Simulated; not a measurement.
Loss of CH4: C2H5NS → CHNS + CH4

Species: C2H5NS (thioacetamide) `CC(N)=S`, singlet; CHNS (isothiocyanic acid) `N=C=S`, singlet; CH4 (methane) `C`, singlet. 

Shapes, held fixed at every level: PBE0-D4/def2-TZVP. Flexible molecules stand in one conformer, not always the lowest. Programs: an electronic-structure code. The zero-point and thermal change to 298 K, harmonic and unscaled (PBE0-D4/def2-TZVP), is -16.1 kJ/mol.

(1) Estimate the reaction enthalpy at 298 K.

Results:

(1) From tabulated heats of formation (Active Thermochemical Tables, CRC Handbook of Chemistry and Physics), ΔH(298 K) = +41.7 kJ/mol. Nearest: CCSD(T)/CBS estimate (+2.2); farthest: B2PLYP/def2-TZVPP (-20.9). 4 of 7 levels lie within 10 kJ/mol. The CBS estimate extrapolates MP2 from def2-TZVPP and def2-QZVPP and adds CCSD(T) − MP2 in the triple-zeta set, cores frozen. Core time is wall time times threads, on shared x86 and Arm servers, and rough.

```csv
level,kind,ΔH (kJ/mol),computed − measured,core time (all species)
r2SCAN-D4/def2-TZVPP,meta-GGA,+33.7,-8.0,16 s
BHLYP-D4/def2-TZVPP,global hybrid,+49.1,+7.4,10 s
wB97X-V/def2-TZVPP,range-separated hybrid,+53.3,+11.7,28 s
B2PLYP/def2-TZVPP,double hybrid,+20.8,-20.9,18 s
MP2/def2-SVP,perturbation theory,+27.6,-14.1,–
CCSD(T)/def2-TZVPP,coupled cluster or CI,+34.4,-7.2,2.5 min
CCSD(T)/CBS estimate,coupled cluster or CI,+43.9,+2.2,4 min
```

Timing: 21 of the runs behind this (inputs of 4 to 9 atoms) took 0.2 s to 1.7 min of wall time each (median 2.7 s), on 2 threads of AMD EPYC 7R13 or Arm Neoverse V2 (where recorded). Some hosts were shared with other jobs. The program was a development build.
